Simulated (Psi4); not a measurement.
# CCSD(T)/def2-TZVPPD run of BF (SMILES [B]F)

Aim: the energy change on altering one bond length of BF at CCSD(T)/def2-TZVPPD, from 2 runs. 

Program for the calculation: Psi4 1.11.

### Step 1. The system as given

BF: 2 atoms, total charge 0, spin state singlet. As SMILES, `[B]F`. The shape is that of a PBE0-D4/def2-TZVP optimisation.

Bond lengths: B1–F2 1.263 Å.

### Step 2. A single-point energy at CCSD(T)/def2-TZVPPD

run_ase.py reads:

```python
import numpy as np
from ase.calculators.psi4 import Psi4
from ase import Atoms

mol = Atoms(['B', 'F'], positions=[
    [0.000000, 0.000000, -0.009350],
    [0.000000, 0.000000, 1.253740],
])
calc = Psi4(atoms=mol, method='ccsd(t)', basis='def2-TZVPPD', memory='2200MB', num_threads=1, charge=0, multiplicity=1, label='calc')
calc.psi4.set_options({'puream': True, 'e_convergence': 1e-09, 'd_convergence': 1e-08, 'scf_type': 'pk', 'num_frozen_docc': 2})
mol.calc = calc

print(f'energy: {mol.get_potential_energy():.6f} eV')
```

Run with:

```
python run_ase.py
```

calc.dat (excerpt; [...] marks lines left out):

```text
[...]
  Running in c1 symmetry.
[...]
  Nuclear repulsion =   18.852951476260600
[...]
  Multiplicity = 1
[...]
  Nalpha       = 7
  Nbeta        = 7
[...]
    Number of basis functions: 77
[...]
   @RHF iter   1:  -124.14325971157298   -7.41449e-01   3.24399e-03 ADIIS/DIIS
[...]
   @RHF iter   9:  -124.16242512046827   -1.11982e-11   3.87468e-09 DIIS
[...]
    Orbital Energies [Eh]
    ---------------------
    Doubly Occupied:
       1A    -26.377976     2A     -7.710295     3A     -1.699628
       4A     -0.855053     5A     -0.745955     6A     -0.745955
       7A     -0.405065
[...]
  @RHF Final Energy:  -124.16242512046827
   => Energetics <=
    Nuclear Repulsion Energy =             18.8529514762605999
    One-Electron Energy =                -208.9509013612265562
    Two-Electron Energy =                  65.9355247644976714
    Total Energy =                       -124.1624251204682707
[...]
 Multipole Moments:
 ------------------------------------------------------------------------------------
     Multipole            Electronic (a.u.)      Nuclear  (a.u.)        Total (a.u.)
 ------------------------------------------------------------------------------------
 L = 1.  Multiply by 2.5417464519 to convert [e a0] to [Debye]
 Dipole X            :          0.0000000            0.0000000            0.0000000
 Dipole Y            :          0.0000000            0.0000000            0.0000000
 Dipole Z            :          0.0181231            0.3254674            0.3435906
 Magnitude           :                                                    0.3435906
[...]
      * MP2 total energy                      = -124.483817040020512
[...]
      * CCSD total energy                     = -124.496634939776428
[...]
      * CCSD(T) total energy                  = -124.507553386875330
```

On the terminal:

```text
energy: -3388.023098 eV
```

Run time: 82 s. Hardware: 1 thread of Intel Xeon at 2.50GHz (Skylake/Cascade Lake), shared host; peak memory 0.59 GiB.

### Step 3. The distorted shape, same level

bf.xyz reads:

```xyz
2
BF
B      0.000000     0.000000    -0.198860
F      0.000000     0.000000     1.253740
```

job.py reads:

```python
import psi4

psi4.set_memory(2200000000)
psi4.set_num_threads(1)
psi4.set_output_file('run.log', False)

with open('bf.xyz') as f:
    atoms = ''.join(f.readlines()[2:])
m = psi4.geometry('0 1\n' + atoms + 'symmetry c1')

psi4.set_options(dict(basis='def2-TZVPPD', puream=True, e_convergence=1e-09, d_convergence=1e-08, scf_type='pk', num_frozen_docc=2))

result = psi4.energy('ccsd(t)', molecule=m)
print(f'ccsd(t) energy: {result:.10f} Eh')
```

Run with:

```
python job.py
```

run.log (excerpt; [...] marks lines left out):

```text
[...]
  Running in c1 symmetry.
[...]
  Nuclear repulsion =   16.393346055452298
[...]
  Multiplicity = 1
[...]
  Nalpha       = 7
  Nbeta        = 7
[...]
    Number of basis functions: 77
[...]
   @RHF iter   1:  -124.10044356090177   -8.98050e-01   3.97506e-03 DIIS/ADIIS
[...]
   @RHF iter   9:  -124.13458194671091   -3.37650e-11   7.90060e-09 DIIS
[...]
    Orbital Energies [Eh]
    ---------------------
    Doubly Occupied:
       1A    -26.330826     2A     -7.754451     3A     -1.608575
       4A     -0.775286     5A     -0.679011     6A     -0.679011
       7A     -0.430163
[...]
  @RHF Final Energy:  -124.13458194671091
   => Energetics <=
    Nuclear Repulsion Energy =             16.3933460554522981
    One-Electron Energy =                -204.5412076270770285
    Two-Electron Energy =                  64.0132796249138210
    Total Energy =                       -124.1345819467109095
[...]
 Multipole Moments:
 ------------------------------------------------------------------------------------
     Multipole            Electronic (a.u.)      Nuclear  (a.u.)        Total (a.u.)
 ------------------------------------------------------------------------------------
 L = 1.  Multiply by 2.5417464519 to convert [e a0] to [Debye]
 Dipole X            :         -0.0000000            0.0000000           -0.0000000
 Dipole Y            :         -0.0000000            0.0000000           -0.0000000
 Dipole Z            :         -0.4919959            0.3742995           -0.1176964
 Magnitude           :                                                    0.1176964
[...]
      * MP2 total energy                      = -124.463233072074303
[...]
      * CCSD total energy                     = -124.475828167543838
[...]
      * CCSD(T) total energy                  = -124.488094535661290
```

The script printed:

```text
ccsd(t) energy: -124.4880945357 Eh
```

Run time: 53 s. Hardware: 1 thread of Intel Xeon at 2.50GHz (Skylake/Cascade Lake), shared host; peak memory 0.57 GiB.

### Step 4. Summary of results

Level: CCSD(T)/def2-TZVPPD, 2 core orbitals frozen.

```
                                                         quantity          value
                                        first shape: total energy  -124.50755 Eh
                 first shape: HOMO energy (Hartree–Fock orbitals)      -11.02 eV
                 first shape: LUMO energy (Hartree–Fock orbitals)        1.57 eV
               first shape: HOMO–LUMO gap (Hartree–Fock orbitals)       12.60 eV
         first shape: correlation energy (2 core orbitals frozen)     -345.1 mEh
                                      first shape: (T) correction     -10.92 mEh
                                       first shape: T1 diagnostic          0.016
                                    distorted shape: total energy  -124.48809 Eh
             distorted shape: HOMO energy (Hartree–Fock orbitals)      -11.71 eV
             distorted shape: LUMO energy (Hartree–Fock orbitals)        1.56 eV
           distorted shape: HOMO–LUMO gap (Hartree–Fock orbitals)       13.26 eV
     distorted shape: correlation energy (2 core orbitals frozen)     -353.5 mEh
                                  distorted shape: (T) correction     -12.27 mEh
                                   distorted shape: T1 diagnostic          0.020
energy change with the B1–F2 bond stretched from 1.263 to 1.453 Å       0.530 eV
```

With the B1–F2 bond stretched from 1.263 to 1.453 Å the energy rises by 0.53 eV (12.2 kcal/mol). The first shape isn't relaxed at this level, so the change isn't measured from a minimum. The triples (first shape) make up 3.2 % of the correlation energy. The triples (distorted shape) make up 3.5 % of the correlation energy.
